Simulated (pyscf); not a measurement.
PySCF, gas phase, ωB97X-D3(BJ)/def2-SVP geometries.

Task: For Cl–TiH(Cl)–Cl (SMILES [Cl][TiH]([Cl])[Cl]) + HF (SMILES F) -> F–Ti(Cl)(Cl)–Cl (SMILES [F][Ti]([Cl])([Cl])[Cl]) + H₂ (SMILES [H][H]), a four-centre exchange (singlet surface; H–Ti, F–H broken, F–Ti, H–H formed), PBE/def2-TZVP gives ΔE‡ = -28.9 kJ/mol and ΔE = -196.2 kJ/mol (zero: the separated reactants). In which direction and how far do B3LYP-D3(BJ)/def2-TZVP, PBE0-D3(BJ)/def2-TZVP, ωB97M-D3(BJ)/def2-TZVP move these?

Result: B3LYP-D3(BJ): ΔE‡ = -6.2 kJ/mol, ΔE = -186.5 kJ/mol; PBE0-D3(BJ): ΔE‡ = -10.1 kJ/mol, ΔE = -180.1 kJ/mol; ωB97M-D3(BJ): ΔE‡ = 9.3 kJ/mol, ΔE = -171.9 kJ/mol. PBE's barrier lies under all of them, by 18.8 to 38.2 kJ/mol. Its reaction energy lies under all of them, by 9.7 to 24.3 kJ/mol. On the reactant side the descent ends in an adduct with a F–Ti contact, 15.9 kJ/mol under the separated species and 17.5 kJ/mol under the saddle at ωB97X-D3(BJ)/def2-TZVP. At B3LYP-D3(BJ), PBE0-D3(BJ) the saddle lies under the separated reactants, which points to a path from their complex (located at ωB97X-D3(BJ) alone). At PBE, too, it lies under the separated reactants, which doesn't rule out a barrier from the adduct. All these values are single points on the ωB97X-D3(BJ)/def2-SVP saddle; the other levels' own saddles were not located. What is counted as formed (F–Ti) is already present as a longer contact in the reactant adduct; forming that adduct is a step of its own. At the saddle there is also a short contact between Ti and the hydrogen that comes from HF, which neither side keeps. This is the saddle that the search found; another between the same sides may lie lower.
